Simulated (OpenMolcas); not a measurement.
# CF (SMILES [C]F): a chain of runs

Wanted: a series of 9 runs (ROHF/cc-pVTZ, CASSCF(11,8)/cc-pVTZ, CASPT2(11,8)/cc-pVTZ, CASPT2[IPEA 0](11,8)/cc-pVTZ, SC-NEVPT2(11,8)/cc-pVTZ, PC-NEVPT2(11,8)/cc-pVTZ, MC-PDFT[tPBE](11,8)/cc-pVTZ, MC-PDFT[ftPBE](11,8)/cc-pVTZ, and more) of CF. 

The calculation is run with OpenMolcas 26.06.

## Step 1: The structure to begin with

CF has 2 atoms, charge 0, and is taken as a doublet. SMILES: `[C]F`. The shape is that of a PBE0-D4/def2-TZVP optimisation.

Bond lengths: C1–F2 1.268 Å.

## Step 2: A single-point energy at ROHF/cc-pVTZ (run 1)

Input file input.xyz:

```xyz
2

C      0.000000     0.000000     0.003080
F      0.000000     0.000000     1.271320
```

Input file step1.input:

```
* CF Hartree-Fock

&GATEWAY
  BasLib = $CurrDir
  Coord = input.xyz
  Basis = cc-pVTZ
  Group = NoSym

&SEWARD

&SCF
  UHF
  Spin = 2
  PrOrbitals = 1 2

&RASSCF
  FileOrb = $Project.UnaOrb
  Spin = 2
  Nactel = 1 0 0
  Inactive = 7
  Ras2 = 1
  OutOrbitals = Canonical
  OrbListing = Few
```

The basis set cc-pVTZ is read from a file made from the Basis Set Exchange's data (not shown).

Command:

```console
$ export MOLCAS_MEM=1860
$ pymolcas step1.input > step1.log
```

The log of the run (excerpt; [...] marks lines left out):

```text
--- Start Module: gateway ---
[...]
--- Stop Module: gateway /rc=_RC_ALL_IS_WELL_ ---
[...]
      Basis functions           60
[...]
--- Start Module: scf ---
[...]
       Convergence after  12 Iterations
[...]
::    Total SCF energy                               -137.2250432025
[...]
      Total spin, S                                     0.5059301894
[...]
--- Stop Module: scf /rc=_RC_ALL_IS_WELL_ ---
[...]
--- Start Module: rasscf ---
[...]
      Number of active orbitals                  1
[...]
      Spin quantum number                      0.5
[...]
      Active orbitals                            1
[...]
      Number of CSFs                             1
[...]
      Number of root(s) required                 1
[...]
      Convergence after  7 iterations
[...]
      printout of CI-coefficients larger than  0.05 for root  1
      energy=    -137.219713
      conf/sym  1     Coeff  Weight
             1  u   1.00000 1.00000
      Natural orbitals and occupation numbers for root  1
      sym 1:   1.000000
      ************************************************************************************************************************
      *                                                    Final results                                                     *
[...]
::    RASSCF root number  1 Total energy:   -137.21971287
[...]
      Total electronic charge=   15.000000
      Total            charge=   -0.000000
[...]
      Dipole Moment (debye):
      Origin of the operator (angstrom)=    0.0000    0.0000    0.7804
                   X=  5.1939E-09               Y= -2.7456E-09               Z=  4.5126E-01           Total=  4.5126E-01
      Quadrupole Moment (debye*angstrom):
[...]
--- Stop Module: rasscf /rc=_RC_ALL_IS_WELL_ ---
[...]
```

Wall time 5.1 s (1 thread of AMD EPYC 7R43 (Zen 3), shared host); peak memory 0.39 GiB.

## Step 3: A single-point energy at CASSCF(11,8)/cc-pVTZ (run 2)

input.xyz is that of step 2.

Input file step2.inp:

```
* CF CASSCF

&GATEWAY
  BASLIB
  $CurrDir
  COORD
  input.xyz
  BASIS
  cc-pVTZ
  GROUP
  NoSym

&SEWARD

&RASSCF
  FILEORB
  $CurrDir/step1.RasOrb
  SPIN
  2
  NACTEL
  11 0 0
  INACTIVE
  2
  RAS2
  8
  ORBLISTING
  Few
  ORBAPPEAR
  Compact
```

The basis set cc-pVTZ is read from a file made from the Basis Set Exchange's data (not shown).

Command:

```console
$ export MOLCAS_MEM=1860
$ pymolcas step2.inp > step2.log
```

The log of the run (excerpt; [...] marks lines left out):

```text
--- Start Module: gateway ---
[...]
--- Stop Module: gateway /rc=_RC_ALL_IS_WELL_ ---
--- Start Module: seward ---
[...]
      Basis functions           60
--- Stop Module: seward /rc=_RC_ALL_IS_WELL_ ---
[...]
--- Start Module: rasscf ---
[...]
      Number of active orbitals                  8
[...]
      Spin quantum number                      0.5
[...]
      Active orbitals                            8
[...]
      Number of CSFs                          1008
[...]
      Number of root(s) required                 1
[...]
 ###    WARNING: Large orbital rotation.                                     ###
 ###############################################################################
      Molecular orbital  10 of symmetry 1 MO space 2  weight is    0.215922
[...]
 ###    WARNING: Large orbital rotation.                                     ###
 ###############################################################################
      Molecular orbital  14 of symmetry 1 MO space 3  weight is    0.353823
[...]
      Convergence after 16 iterations
[...]
      printout of CI-coefficients larger than  0.05 for root  1
      energy=    -137.293182
      conf/sym  11111111     Coeff  Weight
             1  22222u00   0.98489 0.97000
           162  22202u20   0.07863 0.00618
           210  2u2d2uud  -0.05594 0.00313
           313  20222u02   0.07210 0.00520
           394  2u2u2udd   0.05993 0.00359
      Natural orbitals and occupation numbers for root  1
      sym 1:   1.999436   1.976222   1.993847   1.973618   1.996731   1.005846   0.028367   0.025933
      ************************************************************************************************************************
      *                                                    Final results                                                     *
[...]
::    RASSCF root number  1 Total energy:   -137.29318189
[...]
      Total electronic charge=   15.000000
      Total            charge=   -0.000000
[...]
      Dipole Moment (debye):
      Origin of the operator (angstrom)=    0.0000    0.0000    0.7804
                   X= -6.0220E-11               Y= -7.4881E-11               Z=  9.1854E-01           Total=  9.1854E-01
      Quadrupole Moment (debye*angstrom):
[...]
--- Stop Module: rasscf /rc=_RC_ALL_IS_WELL_ ---
[...]
```

Wall time 5.1 s (1 thread of AMD EPYC 7R43 (Zen 3), shared host); peak memory 0.39 GiB.

Runs 3 to 6 aren't shown in full; the table further down has their settings and results.

## Step 4: The energy at MC-PDFT[tPBE](11,8)/cc-pVTZ (run 7)

input.xyz is that of step 3.

Input file step7.inp:

```
&gateway
  baslib = $CurrDir
  coord = input.xyz
  basis = cc-pVTZ
  group = NoSym

&seward

&rasscf
  fileorb = $CurrDir/step2.RasOrb
  spin = 2
  nactel = 11 0 0
  inactive = 2
  ras2 = 8
  orblisting = Few
  orbappear = Compact

&mcpdft
  ksdft = T:PBE
```

The basis set cc-pVTZ is read from a file made from the Basis Set Exchange's data (not shown).

Command:

```console
$ export MOLCAS_MEM=1860
$ pymolcas step7.inp > step7.log
```

The log of the run (excerpt; [...] marks lines left out):

```text
--- Start Module: gateway ---
[...]
--- Stop Module: gateway /rc=_RC_ALL_IS_WELL_ ---
[...]
      Basis functions           60
[...]
--- Start Module: rasscf ---
[...]
      Number of active orbitals                  8
[...]
      Spin quantum number                      0.5
[...]
      Active orbitals                            8
[...]
      Number of CSFs                          1008
[...]
      Number of root(s) required                 1
[...]
      Convergence after  7 iterations
[...]
      printout of CI-coefficients larger than  0.05 for root  1
      energy=    -137.293182
      conf/sym  11111111     Coeff  Weight
             1  22222u00  -0.98489 0.97001
           162  22202u20  -0.07862 0.00618
           210  2u2d2uud   0.05594 0.00313
           313  20222u02  -0.07210 0.00520
           394  2u2u2udd  -0.05993 0.00359
      Natural orbitals and occupation numbers for root  1
      sym 1:   1.999436   1.976224   1.993848   1.973621   1.996733   1.005845   0.028363   0.025930
      ************************************************************************************************************************
      *                                                    Final results                                                     *
[...]
::    RASSCF root number  1 Total energy:   -137.29318189
[...]
      Total electronic charge=   15.000000
      Total            charge=   -0.000000
[...]
      Dipole Moment (debye):
      Origin of the operator (angstrom)=    0.0000    0.0000    0.7804
                   X= -1.9119E-12               Y= -2.0844E-12               Z=  9.1848E-01           Total=  9.1848E-01
      Quadrupole Moment (debye*angstrom):
[...]
--- Stop Module: rasscf /rc=_RC_ALL_IS_WELL_ ---
[...]
--- Start Module: mcpdft ---
[...]
 ###    WARNING: Deprecation warning: KSDF should be replaced                ###
 ###    with FUNC keyword                                                    ###
 ###############################################################################
[...]
::    MCPDFT root number  1 Total energy:   -137.65098096
--- Stop Module: mcpdft /rc=_RC_ALL_IS_WELL_ ---
[...]
```

Wall time 4.5 s (1 thread of AMD EPYC 7R43 (Zen 3), shared host); peak memory 0.39 GiB.

Run 8 isn't shown in full; the table further down has it.

[end of part 1 of 2]
